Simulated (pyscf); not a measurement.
Structures and frequencies: ωB97X-D3(BJ)/def2-SVP in PySCF.

**Question.** How much does it cost (ΔH, 298 K, ωB97M-D3(BJ)/def2-TZVP) to split H₂C=CH–O–CH₂–C(=CH₂)–CH₃ at its C–O bond into •H₂C–CH=O + •H₂C–C(=CH₂)–CH₃?

**Answer.** C–O to •H₂C–CH=O + •H₂C–C(=CH₂)–CH₃: 50.0 kcal/mol. The 7 functionals that were run give +40.3 (r²SCAN) to +54.7 kcal/mol (M06-2X). The radicals are drawn with the spin at the cut bond; how far it spreads was not checked. H₂C=CH–O–CH₂–C(=CH₂)–CH₃ lies 27.0 kcal/mol over its isomer cyclic C₆H₁₀O (SMILES OC1CC=CCC1), and others may lie lower still (electronic energy, ωB97M-D3(BJ)). •H₂C–CH=O lies 6.7 kcal/mol over its isomer H₃C–C•=O, and others may lie lower still (electronic energy, ωB97M-D3(BJ)). Other isomers of •H₂C–C(=CH₂)–CH₃ were not searched in full and may lie lower.
